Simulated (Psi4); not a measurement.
**CH3BCl (SMILES C[B]Cl): UCAM-B3LYP/aug-cc-pVDZ**

What is the vertical ionisation energy of CH3BCl at UCAM-B3LYP/aug-cc-pVDZ? 

The results are computed with Psi4 1.11.

3 further runs of the same task are left out: 3 set aside as unsound or not needed.

## (1) The system as given

CH3BCl has 6 atoms, charge 0, and is taken as a doublet. As SMILES, `C[B]Cl`. The coordinates come from a PBE0-D4/def2-TZVP relaxation.

Bond lengths: C1–B2 1.544 Å, B2–Cl3 1.727 Å, C1–H4 1.099 Å, C1–H5 1.095 Å, C1–H6 1.091 Å. Angles: C1–B2–Cl3 126.1°, B2–C1–H4 106.5°, B2–C1–H5 113.2°, B2–C1–H6 113.0°, H4–C1–H5 107.2°, H4–C1–H6 106.6°, H5–C1–H6 109.9°.

## (2) The energy at UCAM-B3LYP/aug-cc-pVDZ

File input.json:

```json
{
 "schema_name": "qcschema_input",
 "schema_version": 1,
 "molecule": {
  "schema_name": "qcschema_molecule",
  "schema_version": 2,
  "symbols": ["C", "B", "Cl", "H", "H", "H"],
  "geometry": [-0.5478316, 0.61453894, -0.59035044, 0.36906351, -2.00216483, 0.31690707, 2.77374001, -2.56190171, 2.45248656, -2.02862099, 1.21263725, 0.738316, 0.93390265, 2.0575338, -0.54745366, -1.42107405, 0.5582251, -2.45739985],
  "molecular_charge": 0,
  "molecular_multiplicity": 2,
  "fix_symmetry": "c1"
 },
 "driver": "energy",
 "model": {
  "method": "cam-b3lyp",
  "basis": "aug-cc-pVDZ"
 },
 "keywords": {
  "reference": "uks",
  "puream": true,
  "e_convergence": 1e-09,
  "d_convergence": 1e-08,
  "scf_type": "pk",
  "dft_radial_points": 99,
  "dft_spherical_points": 590,
  "maxiter": 100
 }
}
```

Launch:

```sh
$ psi4 --qcschema input.json -n 1 --memory 2200MB
```

stdout:

```text
Psi4 1.11 release

   => Loading Basis Set <=

    Name: AUG-CC-PVDZ
    Role: ORBITAL
    Keyword: BASIS

         ---------------------------------------------------------
                                   SCF
                              UKS Reference
                        1 Threads,   2098 MiB Core
         ---------------------------------------------------------

  ==> Geometry <==

    Molecular point group: c1
    Full point group: C1

    Geometry (in Bohr), charge = 0, multiplicity = 2:

       Center              X                  Y                   Z               Mass
    ------------   -----------------  -----------------  -----------------  -----------------
         C           -2.055138473426     2.260337282739    -1.899841437150    12.000000000000
         B           -1.138243363426    -0.356366487261    -0.992583927150    11.009305360000
         CL           1.266433136574    -0.916103367261     1.142995562850    34.968852682000
         H           -3.535927863426     2.858435592739    -0.571174997150     1.007825032230
         H           -0.573404223426     3.703332142739    -1.856944657150     1.007825032230
         H           -2.928380923426     2.204023442739    -3.766890847150     1.007825032230

  Running in c1 symmetry.

  Rotational constants: A =      2.15932  B =      0.16854  C =      0.16094 [cm^-1]
  Rotational constants: A =  64734.89440  B =   5052.57709  C =   4824.82611 [MHz]
  Nuclear repulsion =   76.029351733043185

  Charge       = 0
  Multiplicity = 2
  Electrons    = 31
  Nalpha       = 16
  Nbeta        = 15

  ==> Algorithm <==

  SCF Algorithm Type is PK.
  DIIS enabled.
  MOM disabled.
  Fractional occupation disabled.
  Guess Type is SAD.
  Energy threshold   = 1.00e-09
  Density threshold  = 1.00e-08
  Integral threshold = 1.00e-12

  ==> Primary Basis <==

  Basis Set: AUG-CC-PVDZ
    Blend: AUG-CC-PVDZ
    Number of shells: 44
    Number of basis functions: 100
    Number of Cartesian functions: 106
    Spherical Harmonics?: true
    Max angular momentum: 2

  ==> DFT Potential <==

   => LibXC <=

    Version 7.1.2

   => Composite Functional: CAM-B3LYP <=

    CAM-B3LYP Hyb-GGA Exchange-Correlation Functional

    Deriv               =              1
    GGA                 =           TRUE
    Meta                =          FALSE

    Exchange Hybrid     =           TRUE
    MP2 Hybrid          =          FALSE

   => Exchange Functionals <=

    0.3500         Becke 88 [omega = 0.3300]
    0.4600   Short-range recipe for B88 functional - erf [omega = 0.3300]

   => Exact (HF) Exchange <=

    0.4600            HF,LR [omega = 0.3300]
    0.1900               HF

   => Correlation Functionals <=

    0.1900   Vosko, Wilk & Nusair (VWN5)
    0.8100   Lee, Yang & Parr

   => LibXC Density Thresholds  <==

    XC_HYB_GGA_XC_CAM_B3LYP:  1.00E-14

   => Molecular Quadrature <=

    Radial Scheme          =       TREUTLER
    Pruning Scheme         =           NONE
    Nuclear Scheme         =       TREUTLER

    Blocking Scheme        =         OCTREE
    BS radius alpha        =              1
    Pruning alpha          =              1
    Radial Points          =             99
    Spherical Points       =            590
    Total Points           =         337719
    Total Blocks           =           2518
    Max Points             =            256
    Max Functions          =            100
    Weights Tolerance      =       1.00E-15

  ==> Integral Setup <==

  Using in-core PK algorithm.
   Calculation information:
      Number of atoms:                   6
      Number of AO shells:              44
      Number of primitives:            124
      Number of atomic orbitals:       106
      Number of basis functions:       100

      Integral cutoff                 1.00e-12
      Number of threads:                 1

  Performing in-core PK
  Using 38261325 doubles for integral storage.
  We computed 489875 shell quartets total.
  Whereas there are 490545 unique shell quartets.

  Computing range-separated integrals for PK
  We computed 489875 wK shell quartets total.
  Whereas there are 490545 wK unique shell quartets.

  ==> DiskJK: Disk-Based J/K Matrices <==

    J tasked:                  Yes
    K tasked:                  Yes
    wK tasked:                 Yes
    Omega:               3.300E-01
    Memory [MiB]:              762
    Schwarz Cutoff:          1E-12

  Cached 50.0% of DFT collocation blocks in 0.467 [GiB].

  Minimum eigenvalue in the overlap matrix is 4.2668851335E-04.
  Reciprocal condition number of the overlap matrix is 4.5036649313E-05.
    Using symmetric orthogonalization.

  ==> Pre-Iterations <==

  SCF Guess: Superposition of Atomic Densities via on-the-fly atomic UHF (no occupation information).

   -------------------------
    Irrep   Nso     Nmo
   -------------------------
     A        100     100
   -------------------------
    Total     100     100
   -------------------------

  ==> Iterations <==

                        Total Energy        Delta E     RMS |[F,P]|

   @UKS iter SAD:  -524.37267905638180   -5.24373e+02   0.00000e+00
   @UKS iter   1:  -524.68274432233704   -3.10065e-01   6.58226e-03 DIIS/ADIIS
   @UKS iter   2:  -524.73023627975317   -4.74920e-02   5.59904e-03 DIIS/ADIIS
   @UKS iter   3:  -524.90760448087474   -1.77368e-01   3.99218e-04 DIIS/ADIIS
   @UKS iter   4:  -524.90854652404846   -9.42043e-04   2.01029e-04 DIIS/ADIIS
   @UKS iter   5:  -524.90878560347608   -2.39079e-04   3.28298e-05 DIIS
   @UKS iter   6:  -524.90879763316639   -1.20297e-05   1.40554e-05 DIIS
   @UKS iter   7:  -524.90879979826309   -2.16510e-06   3.00064e-06 DIIS
   @UKS iter   8:  -524.90880001516030   -2.16897e-07   9.96446e-07 DIIS
   @UKS iter   9:  -524.90880003405243   -1.88921e-08   3.06621e-07 DIIS
   @UKS iter  10:  -524.90880003685345   -2.80102e-09   1.05126e-07 DIIS
   @UKS iter  11:  -524.90880003725681   -4.03361e-10   5.63719e-08 DIIS
   @UKS iter  12:  -524.90880003745212   -1.95314e-10   2.91092e-08 DIIS
   @UKS iter  13:  -524.90880003753671   -8.45830e-11   1.04688e-08 DIIS
   @UKS iter  14:  -524.90880003754603   -9.32232e-12   2.97186e-09 DIIS
  Energy and wave function converged.

  ==> Post-Iterations <==

   Electrons on quadrature grid:
      Nalpha   =   15.9999999364 ; deviation = -6.365e-08
      Nbeta    =   14.9999998618 ; deviation = -1.382e-07
      Ntotal   =   30.9999997981 ; deviation = -2.019e-07

   @Spin Contamination Metric:   2.047642956E-03
   @S^2 Expected:                7.500000000E-01
   @S^2 Observed:                7.520476430E-01
   @S   Expected:                5.000000000E-01
   @S   Observed:                5.000000000E-01

    Orbital Energies [Eh]
    ---------------------

    Alpha Occupied:

       1A   -101.631060     2A    -10.256251     3A     -9.550608
       4A     -7.311239     5A     -7.306583     6A     -7.305211
       7A     -6.898978     8A     -0.939491     9A     -0.804224
      10A     -0.561110    11A     -0.498565    12A     -0.490548
      13A     -0.463629    14A     -0.419396    15A     -0.411346
      16A     -0.258272

    Alpha Virtual:

      17A     -0.008623    18A      0.014555    19A      0.034323
      20A      0.036128    21A      0.037691    22A      0.061039
      23A      0.069821    24A      0.077120    25A      0.107657
      26A      0.120524    27A      0.125730    28A      0.129067
      29A      0.140124    30A      0.146107    31A      0.152672
      32A      0.171569    33A      0.178224    34A      0.195227
      35A      0.233108    36A      0.240719    37A      0.253943
      38A      0.303960    39A      0.313859    40A      0.326546
      41A      0.345068    42A      0.349827    43A      0.350830
      44A      0.383947    45A      0.386479    46A      0.396816
      47A      0.408758    48A      0.429435    49A      0.458080
      50A      0.465517    51A      0.478974    52A      0.484898
      53A      0.504552    54A      0.510112    55A      0.528997
      56A      0.542376    57A      0.569975    58A      0.583125
      59A      0.614885    60A      0.633026    61A      0.654149
      62A      0.700535    63A      0.731297    64A      0.767361
      65A      0.865888    66A      0.881813    67A      0.914263
      68A      0.927091    69A      0.955054    70A      0.980579
      71A      1.022094    72A      1.038625    73A      1.073187
      74A      1.113492    75A      1.116682    76A      1.165252
      77A      1.243712    78A      1.265776    79A      1.289709
      80A      1.300773    81A      1.370418    82A      1.382653
      83A      1.501287    84A      1.523890    85A      1.614813
      86A      1.645413    87A      1.674410    88A      1.699359
      89A      1.813498    90A      1.908222    91A      1.957256
      92A      1.999481    93A      2.013778    94A      2.028280
      95A      2.203915    96A      2.364652    97A      2.390671
      98A      2.568853    99A      2.671661   100A      2.681565

    Beta Occupied:

       1A   -101.630385     2A    -10.255140     3A     -9.549892
       4A     -7.310167     5A     -7.306313     6A     -7.303680
       7A     -6.887912     8A     -0.934100     9A     -0.799507
      10A     -0.546566    11A     -0.490125    12A     -0.485609
      13A     -0.452562    14A     -0.418248    15A     -0.399285

    Beta Virtual:

      16A     -0.026120    17A      0.008810    18A      0.021381
      19A      0.033406    20A      0.035401    21A      0.039192
      22A      0.060622    23A      0.069727    24A      0.082388
      25A      0.106503    26A      0.120412    27A      0.127298
      28A      0.129208    29A      0.140375    30A      0.145952
      31A      0.152999    32A      0.176458    33A      0.180783
      34A      0.195671    35A      0.235845    36A      0.243526
      37A      0.256200    38A      0.312058    39A      0.316164
      40A      0.328016    41A      0.349933    42A      0.352546
      43A      0.356555    44A      0.386018    45A      0.393009
      46A      0.403697    47A      0.414423    48A      0.431262
      49A      0.460288    50A      0.467008    51A      0.481448
      52A      0.485445    53A      0.505688    54A      0.512614
      55A      0.529322    56A      0.543899    57A      0.571749
      58A      0.590550    59A      0.616327    60A      0.633096
      61A      0.658147    62A      0.711900    63A      0.739002
      64A      0.776804    65A      0.869858    66A      0.882893
      67A      0.920449    68A      0.930044    69A      0.959790
      70A      0.992224    71A      1.046331    72A      1.058161
      73A      1.086818    74A      1.124012    75A      1.125875
      76A      1.172702    77A      1.246453    78A      1.268739
      79A      1.291617    80A      1.305074    81A      1.374821
      82A      1.388780    83A      1.511984    84A      1.536345
      85A      1.617641    86A      1.649619    87A      1.679666
      88A      1.701434    89A      1.816700    90A      1.911195
      91A      1.962293    92A      2.003578    93A      2.015856
      94A      2.032504    95A      2.205949    96A      2.367741
      97A      2.394619    98A      2.570716    99A      2.673316
     100A      2.684288

    Final Occupation by Irrep:
              A
    DOCC [    15 ]
    SOCC [     1 ]
    NA   [    16 ]
    NB   [    15 ]

  @UKS Final Energy:  -524.90880003754603

   => Energetics <=

    Nuclear Repulsion Energy =             76.0293517330431854
    One-Electron Energy =                -871.8892927465876710
    Two-Electron Energy =                 300.1428095578429520
    DFT Exchange-Correlation Energy =     -29.1916685818444641
    Empirical Dispersion Energy =           0.0000000000000000
    VV10 Nonlocal Energy =                  0.0000000000000000
    Total Energy =                       -524.9088000375460297

  UHF NO Occupations:
  HONO-2 :   14  A 1.9998065
  HONO-1 :   15  A 1.9993723
  HONO-0 :   16  A 1.0000000
  LUNO+0 :   17  A 0.0006277
  LUNO+1 :   18  A 0.0001935
  LUNO+2 :   19  A 0.0000973
  LUNO+3 :   20  A 0.0000598

Computation Completed

Properties will be evaluated at   0.000000,   0.000000,   0.000000 [a0]

Properties computed using the SCF density matrix

 Multipole Moments:

 ------------------------------------------------------------------------------------
     Multipole            Electronic (a.u.)      Nuclear  (a.u.)        Total (a.u.)
 ------------------------------------------------------------------------------------

 L = 1.  Multiply by 2.5417464519 to convert [e a0] to [Debye]
 Dipole X            :          3.3236804           -3.5303973           -0.2067170
 Dipole Y            :         -4.4866774            4.9722252            0.4855478
 Dipole Z            :          2.9557928           -3.1260542           -0.1702614
 Magnitude           :                                                    0.5545065

 ------------------------------------------------------------------------------------

	total time  =         52 seconds =       0.87 minutes

    Psi4 run time: 0:00:52.79
```

The result, in JSON:

```text
{
 "driver": "energy",
 "model": {
  "method": "cam-b3lyp",
  "basis": "aug-cc-pVDZ"
 },
 "success": true,
 "return_result": -524.908800037546,
 "properties": {
  "calcinfo_nbasis": 100,
  "calcinfo_nmo": 100,
  "calcinfo_nalpha": 16,
  "calcinfo_nbeta": 15,
  "calcinfo_natom": 6,
  "nuclear_repulsion_energy": 76.02935173304319,
  "return_energy": -524.908800037546,
  "scf_one_electron_energy": -871.8892927465877,
  "scf_two_electron_energy": 300.14280955784295,
  "scf_xc_energy": -29.191668581844464,
  "scf_dipole_moment": [-0.20671698397023697, 0.4855477638829395, -0.17026140315919136],
  "scf_total_energy": -524.908800037546,
  "scf_iterations": 14
 }
}
```

Run time: 55 s. Hardware: 1 thread of AMD EPYC 7R43 (Zen 3), shared host; peak memory 1.1 GiB.

(Continued in part 2 of 2.)
